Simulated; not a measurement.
# Iodine, solid I2 (Cmce) under PBE: convergence with the Methfessel-Paxton smearing

Aim: find which Methfessel-Paxton smearing width is enough for energy and pressure. The geometry was relaxed under PBE beforehand and stays fixed; 7 values are run, from 0.01 to 1.0 eV. Wanted are the values from which on the energy stays within 10 and 1 meV/atom, and the pressure within 0.5 GPa, of the narrowest run. Other settings stay, but some runs also write fields, which adds up to half to their time. Spin polarisation is left out.

Program: an electronic-structure code. Level of theory: DFT PBE, plane waves with PAW, scalar-relativistic. These are calculated values, not measurements.

## Step 1: The starting structure

The structure is orthorhombic, space group Cmce (No. 64). The conventional cell has a = 8.938 Å, b = 4.603 Å, c = 9.876 Å, α = 90.00°, β = 90.00°, γ = 90.00°. I (site symmetry m) has 1 I at 2.81 Å as nearest neighbours.

As a file:

```cif
data_structure
_symmetry_space_group_name_H-M 'Cmce'
_symmetry_Int_Tables_number 64
_cell_length_a 8.9383
_cell_length_b 4.6031
_cell_length_c 9.8760
_cell_angle_alpha 90.000
_cell_angle_beta 90.000
_cell_angle_gamma 90.000
_cell_volume 406.34
loop_
_atom_site_label
_atom_site_type_symbol
_atom_site_symmetry_multiplicity
_atom_site_Wyckoff_symbol
_atom_site_fract_x
_atom_site_fract_y
_atom_site_fract_z
_atom_site_occupancy
I1 I 8 f 0.50000 0.15726 0.62201 1
```

## Step 2: Run at 0.01 eV

The run at 0.01 eV.

Input file input.yaml:

```yaml
crystal:
  lattice:
    - [4.4691335775, -2.3015586197, 0.0]
    - [4.4691335775, 2.3015586197, 0.0]
    - [0.0, 0.0, 9.8759877929]
  atoms:
    - { symbol: I, position: [0.8427352896, 0.1572647104, 0.1220149726] }
    - { symbol: I, position: [0.6572647104, 0.3427352896, 0.6220149726] }
    - { symbol: I, position: [0.1572647104, 0.8427352896, 0.8779850274] }
    - { symbol: I, position: [0.3427352896, 0.6572647104, 0.3779850274] }
hamiltonian:
  xc: pbe
  pseudopotentials:
    kind: paw
    paw:
      I: "pseudopotentials/I.paw"
basis:
  ecutwfc: 420
  fft_grid_basis: typed
kpoints:
  mp_grid: { grid: [8, 8, 4], shift: [0, 0, 0] }
magnetization:
  spin_polarized: false
scf:
  occupations: { method: methfessel_paxton, width: 0.01 }
  lower_state_search: "off"
output:
  stress: true
```

The run is started by

```sh
> dft run input.yaml --threads 1 --pin off --max-ram 3584MiB --backend cpu --events-out ev --progress --plain --runs-dir out
```

Log (excerpt; [...] marks lines left out):

```text
[...]
Pseudopotentials: kind: paw
Pseudopotential: I, paw, valence charge 17, recommended cutoff 420 eV (normal), <dir>
Functional definition: PBE
[...]
Crystal: 4 atoms, lattice volume = 203.168 Å³
Basis set: ecut = 420 eV, 3981 PW (Γ)
Bands: 39, of which v1, the nominal top of the filled ones, is band 34 counted from 1 (33 counted from 0)
Symmetry: 8 space group operations
Space group: Cmce (ITA 64), of the structure as read, at distance tolerance 5.9e-5 Å
k-points: 63 of 256
[...]
SCF iter   1: F=—  HF=-30051.631489 eV  |F-HF|=—  |Δ(HF+E_count)|=         —  Δρ=8.74e-4  dr2=1.24e-3  ethr=1.77e-3  ⟨swp⟩=10.0  Hψ=11738  notcnv=0
[...]
SCF iter   7: F=-30051.632870 eV  HF=-30051.632870 eV  |F-HF|=4.78e-8  |Δ(HF+E_count)|=   2.15e-7  S|Δr|=    0.00e0  Δρ=4.80e-6  dr2=7.12e-8  ethr=1.47e-10  ⟨swp⟩=3.5  Hψ=10415  notcnv=0
[...]
SCF converged after 7 iterations
Stability not checked: this state was not tested for a lower state beside it, because cold or Methfessel-Paxton smearing, or corrected tetrahedra, fill the levels in a way that the test cannot read (fill_not_monotonic; see scf.lower_state_search)
Free energy (F): -30051.632870 eV
[...]
E sigma→0 (E₀):  -30051.632870 eV
Fermi energy:    3.580060 eV
Step filling:    the computed levels leave a gap of 0.9944 eV = 99.4 smearing widths at the electron count; against every level under it full and every level over it empty, smearing changes F+E_penalty+E_count by +0.00e0 meV and its σ→0 estimate by +0.00e0 meV
[...]
--- Stress (GPa, compression-positive) ---
        0.025789       0.000000       0.000000
        0.000000      -0.007998       0.000000
        0.000000       0.000000      -0.082715
  P = ⅓ Tr σ = -0.0216 GPa (-0.216 kbar)
```

Wall time 34 s (1 thread of Intel Xeon Platinum 8259CL at 2.50GHz (Skylake/Cascade Lake), shared host); peak memory 0.82 GiB.

## Step 3: Run at 0.03 eV

The run at 0.03 eV.

input.yaml, as its differences from that of step 2:

```diff
@@ -24,3 +24,3 @@
 scf:
-  occupations: { method: methfessel_paxton, width: 0.01 }
+  occupations: { method: methfessel_paxton, width: 0.03 }
   lower_state_search: "off"
```

The run is started by

```sh
> dft run input.yaml --threads 1 --pin off --max-ram 3584MiB --backend cpu --events-out ev --progress --plain --runs-dir out
```

Log (excerpt; [...] marks lines left out):

```text
[...]
[... 3 set-up lines as earlier in the session ...]
[...]
Crystal: 4 atoms, lattice volume = 203.168 Å³
Basis set: ecut = 420 eV, 3981 PW (Γ)
Bands: 39, of which v1, the nominal top of the filled ones, is band 34 counted from 1 (33 counted from 0)
[... 2 set-up lines as earlier in the session ...]
k-points: 63 of 256
[...]
SCF iter   1: F=—  HF=-30051.631493 eV  |F-HF|=—  |Δ(HF+E_count)|=         —  Δρ=8.73e-4  dr2=1.24e-3  ethr=1.77e-3  ⟨swp⟩=9.6  Hψ=11659  notcnv=0
[...]
SCF iter   7: F=-30051.632870 eV  HF=-30051.632870 eV  |F-HF|=4.76e-8  |Δ(HF+E_count)|=   2.15e-7  S|Δr|=    0.00e0  Δρ=4.78e-6  dr2=7.11e-8  ethr=1.47e-10  ⟨swp⟩=3.5  Hψ=10420  notcnv=0
[...]
SCF converged after 7 iterations
Stability not checked: this state was not tested for a lower state beside it, because cold or Methfessel-Paxton smearing, or corrected tetrahedra, fill the levels in a way that the test cannot read (fill_not_monotonic; see scf.lower_state_search)
Free energy (F): -30051.632870 eV
[...]
E sigma→0 (E₀):  -30051.632870 eV
Fermi energy:    3.579436 eV
Step filling:    the computed levels leave a gap of 0.9944 eV = 33.1 smearing widths at the electron count; against every level under it full and every level over it empty, smearing changes F+E_penalty+E_count by +7.14e-121 meV and its σ→0 estimate by -9.75e-119 meV
[...]
--- Stress (GPa, compression-positive) ---
        0.025788       0.000000       0.000000
        0.000000      -0.007999       0.000000
        0.000000       0.000000      -0.082714
  P = ⅓ Tr σ = -0.0216 GPa (-0.216 kbar)
```

Wall time 36 s (1 thread of Intel Xeon Platinum 8259CL at 2.50GHz (Skylake/Cascade Lake), shared host); peak memory 0.79 GiB.

## Step 4: Run at 0.1 eV

The run at 0.1 eV.

input.yaml, as its differences from that of step 3:

```diff
@@ -24,3 +24,3 @@
 scf:
-  occupations: { method: methfessel_paxton, width: 0.03 }
+  occupations: { method: methfessel_paxton, width: 0.1 }
   lower_state_search: "off"
```

The run is started by

```sh
> dft run input.yaml --threads 1 --pin off --max-ram 3584MiB --backend cpu --events-out ev --progress --plain --runs-dir out
```

Log (excerpt; [...] marks lines left out):

```text
[...]
[... 3 set-up lines as earlier in the session ...]
[...]
Crystal: 4 atoms, lattice volume = 203.168 Å³
Basis set: ecut = 420 eV, 3981 PW (Γ)
Bands: 39, of which v1, the nominal top of the filled ones, is band 34 counted from 1 (33 counted from 0)
[... 2 set-up lines as earlier in the session ...]
k-points: 63 of 256
[...]
SCF iter   1: F=—  HF=-30051.631489 eV  |F-HF|=—  |Δ(HF+E_count)|=         —  Δρ=8.74e-4  dr2=1.24e-3  ethr=1.77e-3  ⟨swp⟩=8.8  Hψ=11152  notcnv=0
[...]
SCF iter   7: F=-30051.632870 eV  HF=-30051.632870 eV  |F-HF|=4.46e-8  |Δ(HF+E_count)|=   2.10e-7  S|Δr|=    0.00e0  Δρ=4.66e-6  dr2=6.75e-8  ethr=1.47e-10  ⟨swp⟩=3.5  Hψ=10389  notcnv=0
[...]
SCF converged after 7 iterations
Stability not checked: this state was not tested for a lower state beside it, because cold or Methfessel-Paxton smearing, or corrected tetrahedra, fill the levels in a way that the test cannot read (fill_not_monotonic; see scf.lower_state_search)
Free energy (F): -30051.632870 eV
[...]
E sigma→0 (E₀):  -30051.632870 eV
Fermi energy:    3.568273 eV
Step filling:    the computed levels leave a gap of 0.9944 eV = 9.9 smearing widths at the electron count; against every level under it full and every level over it empty, smearing changes F+E_penalty+E_count by +1.44e-11 meV and its σ→0 estimate by -1.70e-10 meV
[...]
--- Stress (GPa, compression-positive) ---
        0.025787       0.000000       0.000000
        0.000000      -0.007999       0.000000
        0.000000       0.000000      -0.082712
  P = ⅓ Tr σ = -0.0216 GPa (-0.216 kbar)
```

Wall time 36 s (1 thread of Intel Xeon Platinum 8259CL at 2.50GHz (Skylake/Cascade Lake), shared host); peak memory 0.78 GiB.

## Step 5: Run at 0.2 eV

The run at 0.2 eV.

input.yaml, as its differences from that of step 4:

```diff
@@ -24,3 +24,3 @@
 scf:
-  occupations: { method: methfessel_paxton, width: 0.1 }
+  occupations: { method: methfessel_paxton, width: 0.2 }
   lower_state_search: "off"
```

The run is started by

```sh
> dft run input.yaml --threads 1 --pin off --max-ram 3584MiB --backend cpu --events-out ev --progress --plain --runs-dir out
```

Log (excerpt; [...] marks lines left out):

```text
[...]
[... 3 set-up lines as earlier in the session ...]
[...]
Crystal: 4 atoms, lattice volume = 203.168 Å³
Basis set: ecut = 420 eV, 3981 PW (Γ)
Bands: 39, of which v1, the nominal top of the filled ones, is band 34 counted from 1 (33 counted from 0)
[... 2 set-up lines as earlier in the session ...]
k-points: 63 of 256
[...]
SCF iter   1: F=—  HF=-30051.631477 eV  |F-HF|=—  |Δ(HF+E_count)|=         —  Δρ=8.74e-4  dr2=1.24e-3  ethr=1.77e-3  ⟨swp⟩=8.2  Hψ=10753  notcnv=0
[...]
SCF iter   7: F=-30051.632860 eV  HF=-30051.632860 eV  |F-HF|=4.73e-8  |Δ(HF+E_count)|=   2.14e-7  S|Δr|=    0.00e0  Δρ=4.78e-6  dr2=7.09e-8  ethr=1.47e-10  ⟨swp⟩=3.5  Hψ=10466  notcnv=0
[...]
SCF converged after 7 iterations
Stability not checked: this state was not tested for a lower state beside it, because cold or Methfessel-Paxton smearing, or corrected tetrahedra, fill the levels in a way that the test cannot read (fill_not_monotonic; see scf.lower_state_search)
Free energy (F): -30051.632860 eV
[...]
E sigma→0 (E₀):  -30051.632896 eV
Entropy (-TS):   0.000141 eV (0.035 meV/atom)
Fermi energy:    3.558647 eV
Step filling:    the computed levels leave a gap of 0.9944 eV = 5.0 smearing widths at the electron count; against every level under it full and every level over it empty, smearing changes F+E_penalty+E_count by +9.31e-3 meV and its σ→0 estimate by -0.026 meV
[...]
--- Stress (GPa, compression-positive) ---
        0.025801       0.000000       0.000000
        0.000000      -0.008021       0.000000
        0.000000       0.000000      -0.083210
  P = ⅓ Tr σ = -0.0218 GPa (-0.218 kbar)
```

Run time: 37 s. Hardware: 1 thread of Intel Xeon Platinum 8259CL at 2.50GHz (Skylake/Cascade Lake), shared host; peak memory 0.78 GiB.

## Step 6: Run at 0.3 eV

The run at 0.3 eV.

input.yaml, as its differences from that of step 5:

```diff
@@ -24,3 +24,3 @@
 scf:
-  occupations: { method: methfessel_paxton, width: 0.2 }
+  occupations: { method: methfessel_paxton, width: 0.3 }
   lower_state_search: "off"
```

The run is started by

```sh
> dft run input.yaml --threads 1 --pin off --max-ram 3584MiB --backend cpu --events-out ev --progress --plain --runs-dir out
```

Log (excerpt; [...] marks lines left out):

```text
[...]
[... 3 set-up lines as earlier in the session ...]
[...]
Crystal: 4 atoms, lattice volume = 203.168 Å³
Basis set: ecut = 420 eV, 3981 PW (Γ)
Bands: 39, of which v1, the nominal top of the filled ones, is band 34 counted from 1 (33 counted from 0)
[... 2 set-up lines as earlier in the session ...]
k-points: 63 of 256
[...]
SCF iter   1: F=—  HF=-30051.630621 eV  |F-HF|=—  |Δ(HF+E_count)|=         —  Δρ=8.90e-4  dr2=1.32e-3  ethr=1.77e-3  ⟨swp⟩=7.5  Hψ=10457  notcnv=0
[...]
SCF iter   7: F=-30051.631993 eV  HF=-30051.631993 eV  |F-HF|=5.87e-9  |Δ(HF+E_count)|=   2.14e-8  S|Δr|=    0.00e0  Δρ=1.77e-6  dr2=8.29e-9  ethr=1.47e-10  ⟨swp⟩=4.9  Hψ=8138  notcnv=0
WARN: on these k-points the computed levels leave a gap of 0.9934 eV at the electron count, 3.3 widths of the methfessel_paxton smearing (0.3000 eV); against the step filling of these same bands (every level under the gap full, every level over it empty) smearing changes [...]
SCF converged after 7 iterations
Stability not checked: this state was not tested for a lower state beside it, because cold or Methfessel-Paxton smearing, or corrected tetrahedra, fill the levels in a way that the test cannot read (fill_not_monotonic; see scf.lower_state_search)
Free energy (F): -30051.631993 eV
[...]
E sigma→0 (E₀):  -30051.633799 eV
Entropy (-TS):   0.007224 eV (1.806 meV/atom)
Fermi energy:    3.571616 eV
Step filling:    the computed levels leave a gap of 0.9934 eV = 3.3 smearing widths at the electron count; against every level under it full and every level over it empty, smearing changes F+E_penalty+E_count by +0.878 meV and its σ→0 estimate by -0.928 meV
[...]
--- Stress (GPa, compression-positive) ---
        0.026065       0.000000       0.000000
        0.000000      -0.010981       0.000000
        0.000000       0.000000      -0.104212
  P = ⅓ Tr σ = -0.0297 GPa (-0.297 kbar)
```

It took 32 s on 1 thread of Intel Xeon Platinum 8259CL at 2.50GHz (Skylake/Cascade Lake), shared host; peak memory 0.78 GiB.

## Step 7: Run at 0.6 eV

The run at 0.6 eV.

input.yaml, as its differences from that of step 6:

```diff
@@ -24,3 +24,3 @@
 scf:
-  occupations: { method: methfessel_paxton, width: 0.3 }
+  occupations: { method: methfessel_paxton, width: 0.6 }
   lower_state_search: "off"
@@ -28 +28,5 @@
   stress: true
+  write_density: true
+  write_potential: true
+  elf: true
+  volumetric_format: npy
```

The run is started by

```sh
> dft run input.yaml --threads 1 --pin off --max-ram 3584MiB --backend cpu --events-out ev --progress --plain --runs-dir out
```

Log (excerpt; [...] marks lines left out):

```text
band count auto-derived: 44 (N_el = 68.0; filled up to band 34; 41 by the electrons, moments and atoms)
[...]
[... 3 set-up lines as earlier in the session ...]
[...]
Crystal: 4 atoms, lattice volume = 203.168 Å³
Basis set: ecut = 420 eV, 3981 PW (Γ)
Bands: 44, of which v1, the nominal top of the filled ones, is band 34 counted from 1 (33 counted from 0)
[... 2 set-up lines as earlier in the session ...]
k-points: 63 of 256
[...]
SCF iter   1: F=—  HF=-30051.565263 eV  |F-HF|=—  |Δ(HF+E_count)|=         —  Δρ=9.96e-4  dr2=2.09e-3  ethr=1.77e-3  ⟨swp⟩=9.8  Hψ=13208  notcnv=0
[...]
SCF iter   6: F=-30051.566722 eV  HF=-30051.566722 eV  |F-HF|=1.25e-8  |Δ(HF+E_count)|=   5.54e-7  S|Δr|=    0.00e0  Δρ=4.39e-6  dr2=3.39e-8  ethr=1.47e-10  ⟨swp⟩=16.9  Hψ=23880  notcnv=0
[...]
SCF converged after 6 iterations
Stability not checked: this state was not tested for a lower state beside it, because cold or Methfessel-Paxton smearing, or corrected tetrahedra, fill the levels in a way that the test cannot read (fill_not_monotonic; see scf.lower_state_search)
Free energy (F): -30051.566722 eV
[...]
E sigma→0 (E₀):  -30051.608088 eV
Entropy (-TS):   0.165464 eV (41.366 meV/atom)
Fermi energy:    3.253511 eV
Step filling:    the computed levels leave a gap of 0.9880 eV = 1.6 smearing widths at the electron count; against every level under it full and every level over it empty, smearing changes F+E_penalty+E_count by +66.220 meV and its σ→0 estimate by +24.854 meV
[...]
--- Stress (GPa, compression-positive) ---
        0.031158       0.000000       0.000000
        0.000000      -0.140331       0.000000
        0.000000       0.000000      -0.398236
  P = ⅓ Tr σ = -0.1691 GPa (-1.691 kbar)
--- Band table (eV; the first three rows and the last of 63) ---
[...]
```

Run time: 49 s. Hardware: 1 thread of Intel Xeon Platinum 8259CL at 2.50GHz (Skylake/Cascade Lake), shared host; peak memory 0.81 GiB.

## Step 8: Run at 1.0 eV

The run at 1.0 eV.

input.yaml, as its differences from that of step 7:

```diff
@@ -24,3 +24,3 @@
 scf:
-  occupations: { method: methfessel_paxton, width: 0.6 }
+  occupations: { method: methfessel_paxton, width: 1.0 }
   lower_state_search: "off"
@@ -28,5 +28 @@
   stress: true
-  write_density: true
-  write_potential: true
-  elf: true
-  volumetric_format: npy
```

The run is started by

```sh
> dft run input.yaml --threads 1 --pin off --max-ram 3584MiB --backend cpu --events-out ev --progress --plain --runs-dir out
```

Log (excerpt; [...] marks lines left out):

```text
band count auto-derived: 47 (N_el = 68.0; filled up to band 34; 39 by the electrons, moments and atoms)
[...]
[... 3 set-up lines as earlier in the session ...]
[...]
Crystal: 4 atoms, lattice volume = 203.168 Å³
Basis set: ecut = 420 eV, 3981 PW (Γ)
Bands: 47, of which v1, the nominal top of the filled ones, is band 34 counted from 1 (33 counted from 0)
[... 2 set-up lines as earlier in the session ...]
k-points: 63 of 256
[...]
SCF iter   1: F=—  HF=-30051.390027 eV  |F-HF|=—  |Δ(HF+E_count)|=         —  Δρ=1.21e-3  dr2=3.30e-3  ethr=1.77e-3  ⟨swp⟩=11.0  Hψ=15271  notcnv=0
[...]
SCF iter   7: F=-30051.391229 eV  HF=-30051.391229 eV  |F-HF|=1.35e-8  |Δ(HF+E_count)|=   1.61e-8  S|Δr|=    0.00e0  Δρ=3.22e-6  dr2=2.51e-8  ethr=1.47e-10  ⟨swp⟩=4.4  Hψ=8744  notcnv=0
[...]
SCF converged after 7 iterations
Stability not checked: this state was not tested for a lower state beside it, because cold or Methfessel-Paxton smearing, or corrected tetrahedra, fill the levels in a way that the test cannot read (fill_not_monotonic; see scf.lower_state_search)
Free energy (F): -30051.391229 eV
[...]
E sigma→0 (E₀):  -30051.521503 eV
Entropy (-TS):   0.521097 eV (130.274 meV/atom)
Fermi energy:    3.492688 eV
Step filling:    the computed levels leave a gap of 0.9859 eV = 1.0 smearing widths at the electron count; against every level under it full and every level over it empty, smearing changes F+E_penalty+E_count by +241.871 meV and its σ→0 estimate by +111.597 meV
[...]
--- Stress (GPa, compression-positive) ---
        0.026807       0.000000       0.000000
        0.000000      -0.417247      -0.000000
        0.000000      -0.000000      -0.738286
  P = ⅓ Tr σ = -0.3762 GPa (-3.762 kbar)
```

Wall time 30 s (1 thread of Intel Xeon Platinum 8259CL at 2.50GHz (Skylake/Cascade Lake), shared host); peak memory 0.85 GiB.

## Step 9: All values side by side

Energies count from the run at 0.01 eV.

| smearing (eV) | F (meV/atom) | E(σ → 0) (meV/atom) | P (GPa) | SCF cycles | CPU time |
| --- | --- | --- | --- | --- | --- |
| 0.01 | 0.00 | 0.00 | -0.02 | 7 | 33 s |
| 0.03 | 0.00 | 0.00 | -0.02 | 7 | 34 s |
| 0.1 | 0.00 | 0.00 | -0.02 | 7 | 34 s |
| 0.2 | 0.00 | -0.01 | -0.02 | 7 | 36 s |
| 0.3 | 0.22 | -0.23 | -0.03 | 7 | 32 s |
| 0.6 | 16.54 | 6.20 | -0.17 | 6 | 49 s |
| 1.0 | 60.41 | 27.84 | -0.38 | 7 | 30 s |

## Step 10: Outcome

| quantity | value |
| --- | --- |
| energy stays within 10 meV/atom of 0.01 eV | up to 0.6 eV |
| energy stays within 1 meV/atom | up to 0.3 eV |
| pressure stays within 0.5 GPa | up to 1.0 eV |
| pressure at 0.01 eV | -0.02 GPa |

**Reading.** The far end, 1.0 eV, lies +27.8 meV/atom and -0.4 GPa from the yardstick. The free energy F moves by +60.4 meV/atom over the range, and the estimate for σ → 0 by +27.8. While the width stays far under the gap, it changes nothing. The cell taken over is 23 % larger than the measured one (41.15 Å³/atom, COD); without dispersion its layers, chains or molecules have drifted apart, so it no longer stands for the bulk solid.
